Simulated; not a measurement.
BiClO in space group P4/nmm (No. 129; Bi on 2c, Cl on 2c, O on 2a), the unnamed program at the r²SCAN+D4 level (PAW), all energies at zero smearing, with the estimated change up to a 700 eV cutoff added, with one set of potentials and settings (totals compare only within such a set). Cell of 6 atoms (2 Bi, 2 Cl, 2 O): -28130.311 eV.

```csv
element,reference phase,E (eV/atom)
Bi,"R-3m, 2 atoms in the cell",-12411.2119
Cl,"Cmce, 4 atoms in the cell",-1083.6978
O,"C2/m, 4 atoms in the cell, spin-polarised",-566.0549
```

Formation energy per atom, worked out: (-28130.311 − 2×(-12411.2119) − 2×(-1083.6978) − 2×(-566.0549))/6 = -1.397 eV/atom (-135 kJ per mol of atoms), at 0 K, without zero-point energy or fitted corrections.

Measured, for comparison: ΔH_f (eV/atom) -1.27 [room temperature; 298 K; as given in CRC Handbook of Chemistry and Physics, Standard Thermodynamic Properties of Chemical Substances] against -1.40. The calculation is for a static lattice.

The workflow started from a Materials Project entry (that database holds measured and hypothetical structures alike); the Crystallography Open Database files this formula in space group No. 129, but the cells were not matched. Whether it is the stable phase at ambient conditions was not checked. The cell was relaxed with r²SCAN+D4 under the symmetry of its start; whether a distortion lowers the energy is not shown. The references are the lowest solids computed at this level, not always the standard phases (solids in place of the gases). Scalar-relativistic: spin–orbit coupling is off unless named, which matters more the heavier the elements.

Potentials: the later of the program's two PAW sets.
